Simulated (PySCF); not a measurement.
A GIAO shielding run with PySCF (density fitting, non-relativistic, gas phase) on `N(CCC)C`, C4H11N:

```
$ OMP_NUM_THREADS=1 python probes_run.py task.json out

{"job": {"kind": "nmr", "xc": "PBE0", "basis": "pcSseg-1"}, "charge": 0, "multiplicity": 1}
C      2.248638    -0.932576     0.015880
C      1.249215     0.165881    -0.304814
C     -0.175861    -0.183179     0.090501
N     -1.103512     0.854973    -0.283586
C     -2.473403     0.579231     0.060683
H      3.272434    -0.640173    -0.261430
H      2.010618    -1.860988    -0.527898
H      2.252319    -1.173345     1.091263
H      1.545603     1.097778     0.211012
H      1.259781     0.399189    -1.382301
H     -0.205445    -0.424956     1.180323
H     -0.476653    -1.114867    -0.424271
H     -0.809213     1.741454     0.119824
H     -2.830221    -0.301822    -0.498903
H     -2.649107     0.367681     1.139662
H     -3.115726     1.425832    -0.225856
```

Hardware: 1 thread of an Intel Xeon, shared host. The job also computes population analyses, field gradients.

Question: How large is the calculation?

Answer: 42 electrons, 140 basis functions and 718 auxiliary functions.

Question: How long does it take, and how much memory does it need?

Answer: 13 s of wall time, with 12 SCF cycles and 4 response iterations; peak memory 0.83 GiB. Times on a shared host scatter by some tens of per cent.

Question: And these other runs on the same molecule and hardware: spin–spin coupling at B3LYP/pcJ-1?

Answer: B3LYP/pcJ-1: 245 functions, 25 s.
